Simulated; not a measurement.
# C2H3O radical: energies up the ladder, part 2 of 3

Wanted for C2H3O radical: energies up the ladder. Spin multiplicity 2.

Gaussian bases.

### Step 11. Single point, PBE0-D4/def2-SVPD

input.yaml reads:

```yaml
crystal:
  periodic: [false, false, false]
  atoms:
    - { symbol: C, position_ang: [-0.99731759, 0.27622195, 0.74955125] }
    - { symbol: C, position_ang: [-0.08101196, 0.06183136, -0.41310107] }
    - { symbol: O, position_ang: [1.03089204, -0.31852652, -0.42765269] }
    - { symbol: H, position_ang: [-0.50822083, 0.02696578, 1.69485005] }
    - { symbol: H, position_ang: [-1.88872958, -0.33606962, 0.60574442] }
    - { symbol: H, position_ang: [-1.32109206, 1.31803705, 0.74822804] }
magnetization:
  spin_polarized: true
  initial_magnetization: 1
basis:
  gaussian: { orbitals: def2-SVPD }
hamiltonian:
  xc: pbe0
  dispersion: d4
```

Run with:

```bash
dft run input.yaml --threads 4 --pin off --max-ram 10240MiB --backend cpu --events-out ev --progress --plain --runs-dir out
```

Log (excerpt; [...] marks lines left out):

```text
Warning: RAYON_NUM_THREADS=4 ignored (pool sized by the plan → 4); use --threads N
[...]
Functional definition: PBE0
[...]
715 factors; their error is unknown
[...]
mean field -4160.62718797 eV, -152.9002289836 hartree, gradient 1.7e-5 eV, S^2 0.753194; 0 other end points of the search recorded, 0 dependent functions left out
reference -4160.62721815 eV, -152.9002300926 hartree; 12, 11 occupied and 75, 76 virtual orbitals, 715 factors
Total energy: -4160.67762376 eV, -152.9020824646 hartree
```

Run time: 1.5 s. Hardware: 4 threads of Intel Xeon at 2.50GHz (Skylake/Cascade Lake), shared host; peak memory 0.16 GiB.

### Step 12. Single point, PBE-D4/def2-SVPD

input.yaml: that of step 11 with these lines changed.

```diff
@@ -15,3 +15,3 @@
 hamiltonian:
-  xc: pbe0
+  xc: pbe
   dispersion: d4
```

Run with:

```bash
dft run input.yaml --threads 4 --pin off --max-ram 10240MiB --backend cpu --events-out ev --progress --plain --runs-dir out
```

Log (excerpt; [...] marks lines left out):

```text
Warning: RAYON_NUM_THREADS=4 ignored (pool sized by the plan → 4); use --threads N
[...]
[... 1 set-up line as earlier in the session ...]
[...]
715 factors; their error is unknown
[...]
mean field -4160.51145072 eV, -152.8959757182 hartree, gradient 1.1e-5 eV, S^2 0.751807; 0 other end points of the search recorded, 0 dependent functions left out
reference -4160.51149231 eV, -152.8959772464 hartree; 12, 11 occupied and 75, 76 virtual orbitals, 715 factors
Total energy: -4160.57306477 eV, -152.8982399927 hartree
```

Run time: 1.2 s. Hardware: 4 threads of Intel Xeon at 2.50GHz (Skylake/Cascade Lake), shared host; peak memory 0.12 GiB.

### Step 13. Single point, CCSD(T)/def2-TZVPPD

input.yaml: that of step 12 with these lines changed.

```diff
@@ -13,5 +13,6 @@
 basis:
-  gaussian: { orbitals: def2-SVPD }
-hamiltonian:
-  xc: pbe
-  dispersion: d4
+  gaussian: { orbitals: def2-TZVPPD.json }
+correlation:
+  method: ccsd_t
+scf:
+  omitted_lower_state_checks: [cluster_reference]
```

Run with:

```bash
dft run input.yaml --threads 4 --pin off --max-ram 10240MiB --backend cpu --events-out ev --progress --plain --runs-dir out
```

Log (excerpt; [...] marks lines left out):

```text
Warning: RAYON_NUM_THREADS=4 ignored (pool sized by the plan → 4); use --threads N
[...]
Functional definition: HF
[...]
972 factors; integrals over basis functions are off by at most 9.6e-4 eV
[...]
mean field -4146.02442623 eV, -152.3635873877 hartree, gradient 2.4e-6 eV, S^2 0.763148; 0 other end points of the search recorded, 0 dependent functions left out
3 core orbitals not correlated: weight in the atoms' cores, before any rotation towards them, 1.000 or more for the frozen orbitals, at most 0.000 for the correlated occupied ones
reference -4146.02442623 eV, -152.3635873877 hartree; 9, 8 occupied and 153, 154 virtual orbitals, 972 factors
second order -14.62148960 eV of doubles, -0.00000000 eV of singles
cycle   1  -14.58381980 eV  change    3.8e-2 eV  update   1.0e-1
[...]
cycle  12  -15.12074930 eV  change   -3.1e-6 eV  update   6.9e-6
perturbative correction -0.65918960 eV, -0.0242247710 hartree
Total energy: -4161.80436513 eV, -152.9434894461 hartree
Checks for a lower state left out: cluster_reference
```

Run time: 62 s. Hardware: 4 threads of Intel Xeon at 2.50GHz (Skylake/Cascade Lake), shared host; peak memory 3.3 GiB.

### Step 14. Single point, CCSD(T)/def2-QZVPPD

input.yaml: that of step 13 with these lines changed.

```diff
@@ -13,3 +13,3 @@
 basis:
-  gaussian: { orbitals: def2-TZVPPD.json }
+  gaussian: { orbitals: def2-QZVPPD.json }
 correlation:
```

Run with:

```bash
dft run input.yaml --threads 4 --pin off --max-ram 10240MiB --backend cpu --events-out ev --progress --plain --runs-dir out
```

Log (excerpt; [...] marks lines left out):

```text
Warning: RAYON_NUM_THREADS=4 ignored (pool sized by the plan → 4); use --threads N
[...]
[... 1 set-up line as earlier in the session ...]
[...]
1705 factors; integrals over basis functions are off by at most 9.8e-4 eV
[...]
mean field -4146.20352073 eV, -152.3701689892 hartree, gradient 6.3e-6 eV, S^2 0.763261; 0 other end points of the search recorded, 0 dependent functions left out
3 core orbitals not correlated: weight in the atoms' cores, before any rotation towards them, 1.000 or more for the frozen orbitals, at most 0.000 for the correlated occupied ones
reference -4146.20352073 eV, -152.3701689892 hartree; 9, 8 occupied and 279, 280 virtual orbitals, 1705 factors
second order -15.61402970 eV of doubles, -0.00000000 eV of singles
cycle   1  -15.40472732 eV  change    2.1e-1 eV  update   1.0e-1
[...]
cycle  11  -15.95284910 eV  change   -6.5e-6 eV  update   1.5e-5
perturbative correction -0.72265058 eV, -0.0265569189 hartree
Total energy: -4162.87902041 eV, -152.9829822993 hartree
Checks for a lower state left out: cluster_reference
```

Wall time 47 min (4 threads of Intel Xeon at 2.50GHz (Skylake/Cascade Lake), shared host); peak memory 6.7 GiB.

### Step 15. Extrapolation to the basis-set limit

CCSD(T)/CBS estimate, frozen core: CCSD(T) correlation extrapolated, from def2-TZVPPD and def2-QZVPPD: mean field -4146.2282 eV, total -4163.5671 eV. The exponents are 7.88 (mean field) and 2.97 (correlation).

### Step 16. The anion of multiplicity 1 at the same geometry, PBE0-D4/def2-TZVPPD

input.yaml: that of step 14 with these lines changed.

```diff
@@ -9,10 +9,7 @@
     - { symbol: H, position_ang: [-1.32109206, 1.31803705, 0.74822804] }
-magnetization:
-  spin_polarized: true
-  initial_magnetization: 1
+total_charge: -1
 basis:
-  gaussian: { orbitals: def2-QZVPPD.json }
-correlation:
-  method: ccsd_t
-scf:
-  omitted_lower_state_checks: [cluster_reference]
+  gaussian: { orbitals: def2-TZVPPD.json }
+hamiltonian:
+  xc: pbe0
+  dispersion: d4
```

Run with:

```bash
dft run input.yaml --threads 4 --pin off --max-ram 10240MiB --backend cpu --events-out ev --progress --plain --runs-dir out
```

Log (excerpt; [...] marks lines left out):

```text
Warning: RAYON_NUM_THREADS=4 ignored (pool sized by the plan → 4); use --threads N
[...]
[... 1 set-up line as earlier in the session ...]
[...]
709 factors; their error is unknown
[...]
mean field -4164.92483914 eV, -153.0581647510 hartree, gradient 2.0e-5 eV, S^2 0.000000; 0 other end points of the search recorded, 0 dependent functions left out
reference -4164.92486469 eV, -153.0581656899 hartree; 12, 12 occupied and 153, 153 virtual orbitals, 709 factors
Total energy: -4164.99397680 eV, -153.0607055133 hartree
```

It took 2 s on 4 threads of Intel Xeon at 2.50GHz (Skylake/Cascade Lake), shared host; peak memory 0.24 GiB.

### Step 17. The anion of multiplicity 1 at the same geometry, PBE-D4/def2-TZVPPD

input.yaml: that of step 16 with these lines changed.

```diff
@@ -13,3 +13,3 @@
 hamiltonian:
-  xc: pbe0
+  xc: pbe
   dispersion: d4
```

Run with:

```bash
dft run input.yaml --threads 4 --pin off --max-ram 10240MiB --backend cpu --events-out ev --progress --plain --runs-dir out
```

Log (excerpt; [...] marks lines left out):

```text
Warning: RAYON_NUM_THREADS=4 ignored (pool sized by the plan → 4); use --threads N
[...]
[... 1 set-up line as earlier in the session ...]
[...]
709 factors; their error is unknown
[...]
mean field -4165.01012792 eV, -153.0612990558 hartree, gradient 2.7e-5 eV, S^2 0.000000; 1 other end points of the search recorded, 0 dependent functions left out
reference -4165.01016035 eV, -153.0613002477 hartree; 12, 12 occupied and 153, 153 virtual orbitals, 709 factors
Total energy: -4165.09455261 eV, -153.0644016058 hartree
```

It took 2.1 s on 4 threads of Intel Xeon at 2.50GHz (Skylake/Cascade Lake), shared host; peak memory 0.15 GiB.

### Step 18. The anion of multiplicity 1 at the same geometry, r2SCAN-D4/def2-TZVPPD

input.yaml: that of step 17 with these lines changed.

```diff
@@ -13,3 +13,3 @@
 hamiltonian:
-  xc: pbe
+  xc: r2scan
   dispersion: d4
```

Run with:

```bash
dft run input.yaml --threads 4 --pin off --max-ram 10240MiB --backend cpu --events-out ev --progress --plain --runs-dir out
```

Log (excerpt; [...] marks lines left out):

```text
Warning: RAYON_NUM_THREADS=4 ignored (pool sized by the plan → 4); use --threads N
[...]
[... 1 set-up line as earlier in the session ...]
[...]
709 factors; their error is unknown
[...]
mean field -4167.43622752 eV, -153.1504565716 hartree, gradient 2.8e-5 eV, S^2 0.000000; 0 other end points of the search recorded, 0 dependent functions left out
reference -4167.43623836 eV, -153.1504569698 hartree; 12, 12 occupied and 153, 153 virtual orbitals, 709 factors
Total energy: -4167.45638956 eV, -153.1511975131 hartree
```

Run time: 2.5 s. Hardware: 4 threads of Intel Xeon at 2.50GHz (Skylake/Cascade Lake), shared host; peak memory 0.17 GiB.

### Step 19. The anion of multiplicity 1 at the same geometry, B3LYP-D4/def2-TZVPPD

input.yaml: that of step 18 with these lines changed.

```diff
@@ -13,3 +13,3 @@
 hamiltonian:
-  xc: r2scan
+  xc: { name: B3LYP }
   dispersion: d4
```

Run with:

```bash
dft run input.yaml --threads 4 --pin off --max-ram 10240MiB --backend cpu --events-out ev --progress --plain --runs-dir out
```

Log (excerpt; [...] marks lines left out):

```text
Warning: RAYON_NUM_THREADS=4 ignored (pool sized by the plan → 4); use --threads N
[...]
[... 1 set-up line as earlier in the session ...]
[...]
709 factors; their error is unknown
[...]
mean field -4170.09477512 eV, -153.2481563938 hartree, gradient 2.1e-5 eV, S^2 0.000000; 0 other end points of the search recorded, 0 dependent functions left out
reference -4170.09498340 eV, -153.2481640480 hartree; 12, 12 occupied and 153, 153 virtual orbitals, 709 factors
Total energy: -4170.23028430 eV, -153.2531362644 hartree
```

Wall time 1.9 s (4 threads of Intel Xeon at 2.50GHz (Skylake/Cascade Lake), shared host); peak memory 0.25 GiB.

### Step 20. The anion of multiplicity 1 at the same geometry, wB97M-V/def2-TZVPPD

input.yaml: that of step 19 with these lines changed.

```diff
@@ -13,3 +13,2 @@
 hamiltonian:
-  xc: { name: B3LYP }
-  dispersion: d4
+  xc: { name: wB97M-V }
```

Run with:

```bash
dft run input.yaml --threads 4 --pin off --max-ram 10240MiB --backend cpu --events-out ev --progress --plain --runs-dir out
```

Log (excerpt; [...] marks lines left out):

```text
Warning: RAYON_NUM_THREADS=4 ignored (pool sized by the plan → 4); use --threads N
[...]
[... 1 set-up line as earlier in the session ...]
[...]
  gx(w, u) = 1 - cx + cx01*u + cx10*w
  gss(w, u) = css00 + css04*u^4 + css10*w + css20*w^2 + css43*w^4*u^3
  gos(w, u) = cos00 + cos10*w + (cos20 + cos21*u)*w^2 + (cos60 + cos61*u)*w^6
[...]
      + integral(e_c_pw_mod_opposite_spin*gos(b97_w_opposite, b97_u_opposite)) + vv10(b, c)
709 factors; their error is unknown
224 factors; integrals over basis functions are off by at most 2.7e-5 eV
[...]
mean field -4168.17883543 eV, -153.1777469089 hartree, gradient 2.7e-5 eV, S^2 0.000000; 0 other end points of the search recorded, 0 dependent functions left out
reference -4168.17887698 eV, -153.1777484358 hartree; 12, 12 occupied and 153, 153 virtual orbitals, 709 factors
Total energy: -4168.17887698 eV, -153.1777484358 hartree
```

Wall time 5.5 s (4 threads of Intel Xeon at 2.50GHz (Skylake/Cascade Lake), shared host); peak memory 0.33 GiB.

### Step 21. The anion of multiplicity 1 at the same geometry, B2PLYP/def2-TZVPPD

input.yaml: that of step 20 with these lines changed.

```diff
@@ -13,2 +13,2 @@
 hamiltonian:
-  xc: { name: wB97M-V }
+  xc: { name: B2PLYP }
```

Run with:

```bash
dft run input.yaml --threads 4 --pin off --max-ram 10240MiB --backend cpu --events-out ev --progress --plain --runs-dir out
```

Log (excerpt; [...] marks lines left out):

```text
Warning: RAYON_NUM_THREADS=4 ignored (pool sized by the plan → 4); use --threads N
[...]
[... 1 set-up line as earlier in the session ...]
[...]
972 factors; integrals over basis functions are off by at most 9.6e-4 eV
[...]
mean field -4161.35604889 eV, -152.9270141282 hartree, gradient 5.1e-6 eV, S^2 0.000000; 0 other end points of the search recorded, 0 dependent functions left out
3 core orbitals not correlated: weight in the atoms' cores, before any rotation towards them, 1.000 or more for the frozen orbitals, at most 0.000 for the correlated occupied ones
reference -4161.35618363 eV, -152.9270190800 hartree; 9, 9 occupied and 153, 153 virtual orbitals, 972 factors
second order -19.47004995 eV of doubles, -0.00000000 eV of singles
Total energy: -4166.61309712 eV, -153.1202070874 hartree
```

It took 4.3 s on 4 threads of Intel Xeon at 2.50GHz (Skylake/Cascade Lake), shared host; peak memory 0.29 GiB.

### Step 22. The anion of multiplicity 1 at the same geometry, CCSD(T)/def2-TZVPPD

input.yaml: that of step 21 with these lines changed.

```diff
@@ -12,3 +12,3 @@
   gaussian: { orbitals: def2-TZVPPD.json }
-hamiltonian:
-  xc: { name: B2PLYP }
+correlation:
+  method: ccsd_t
```

Run with:

```bash
dft run input.yaml --threads 4 --pin off --max-ram 10240MiB --backend cpu --events-out ev --progress --plain --runs-dir out
```

Log (excerpt; [...] marks lines left out):

```text
Warning: RAYON_NUM_THREADS=4 ignored (pool sized by the plan → 4); use --threads N
[...]
[... 1 set-up line as earlier in the session ...]
[...]
972 factors; integrals over basis functions are off by at most 9.6e-4 eV
[...]
mean field -4144.61163992 eV, -152.3116684484 hartree, gradient 4.9e-6 eV, S^2 0.000000; 0 other end points of the search recorded, 0 dependent functions left out; unrestricted orbitals would lower it
3 core orbitals not correlated: weight in the atoms' cores, before any rotation towards them, 1.000 or more for the frozen orbitals, at most 0.000 for the correlated occupied ones
reference -4144.61163992 eV, -152.3116684484 hartree; 9, 9 occupied and 153, 153 virtual orbitals, 972 factors
second order -15.81705596 eV of doubles, -0.00000000 eV of singles
cycle   1  -15.64353785 eV  change    1.7e-1 eV  update   1.3e-1
[...]
cycle  14  -16.21386292 eV  change   -2.1e-6 eV  update   1.1e-5
perturbative correction -0.77770901 eV, -0.0285802789 hartree
Total energy: -4161.60321184 eV, -152.9360971993 hartree
```

Run time: 24 s. Hardware: 4 threads of Intel Xeon at 2.50GHz (Skylake/Cascade Lake), shared host; peak memory 1.4 GiB.

### Step 23. The anion of multiplicity 1 at the same geometry, CCSD(T)/def2-QZVPPD

input.yaml: that of step 22 with these lines changed.

```diff
@@ -11,3 +11,3 @@
 basis:
-  gaussian: { orbitals: def2-TZVPPD.json }
+  gaussian: { orbitals: def2-QZVPPD.json }
 correlation:
```

Run with:

```bash
dft run input.yaml --threads 4 --pin off --max-ram 10240MiB --backend cpu --events-out ev --progress --plain --runs-dir out
```

Log (excerpt; [...] marks lines left out):

```text
Warning: RAYON_NUM_THREADS=4 ignored (pool sized by the plan → 4); use --threads N
[...]
[... 1 set-up line as earlier in the session ...]
[...]
1705 factors; integrals over basis functions are off by at most 9.8e-4 eV
[...]
a density is far from that of the atoms, so the factors are made again for it
1733 factors; integrals over basis functions are off by at most 9.6e-4 eV
[...]
reference -4144.82906073 eV, -152.3196585159 hartree; 9, 9 occupied and 279, 279 virtual orbitals, 1733 factors
second order -16.89920366 eV of doubles, -0.00000000 eV of singles
cycle   1  -16.50753843 eV  change    3.9e-1 eV  update   1.3e-1
[...]
cycle  14  -17.09748969 eV  change    1.6e-6 eV  update   1.6e-5
perturbative correction -0.85786174 eV, -0.0315258376 hartree
Total energy: -4162.78441217 eV, -152.9795055106 hartree
```

Run time: 17 min. Hardware: 4 threads of Intel Xeon at 2.50GHz (Skylake/Cascade Lake), shared host; peak memory 3.2 GiB.

### Step 24. Extrapolation to the basis-set limit

CCSD(T)/CBS estimate, frozen core: CCSD(T) correlation extrapolated, from def2-TZVPPD and def2-QZVPPD: mean field -4144.8590 eV, total -4163.5283 eV. The exponents are 7.88 (mean field) and 2.97 (correlation).

(Continued in part 3 of 3.)
